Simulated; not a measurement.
C4H8O can be A, `CCCC=O`, or B, `C=COCC`.

Calculated with an electronic-structure code (gas phase, PBE0-D4/def2-TZVP geometries, no zero-point term in ΔE). CBS: MP2 limit from def2 TZ/QZ plus the TZ coupled-cluster correction, frozen cores. DFT in def2-TZVPP. B3LYP here is the variant with VWN-RPA as its local correlation; programs differ in this. One conformer a species, not always the lowest.

Problem. Which isomer does CCSD(T)/CBS put lower? Give the gap. (Estimate.)

Solution. The calculation gave: A, by 15.5 kcal/mol.

Problem. Give E(B) − E(A) in kcal/mol with ωB97M-V, B3LYP-D4, B3LYP, CCSD/def2-TZVPP, r2SCAN-D4, MP2/def2-TZVPP, PBE0-D4. (An estimate is asked.)

Solution. The calculation gave: ωB97M-V 15.7, B3LYP-D4 14.7, B3LYP 14.3, CCSD/def2-TZVPP 16.4, r2SCAN-D4 14.9, MP2/def2-TZVPP 17.1, PBE0-D4 15.7. None reverses the order clearly.

Largest T1 diagnostic: 0.012.

Wall-clock time of a run on species here: PBE0-D4/def2-TZVP vibrational analysis, 2.7 min. It ran on 4 threads of Arm Neoverse V1. Shared host; development build.
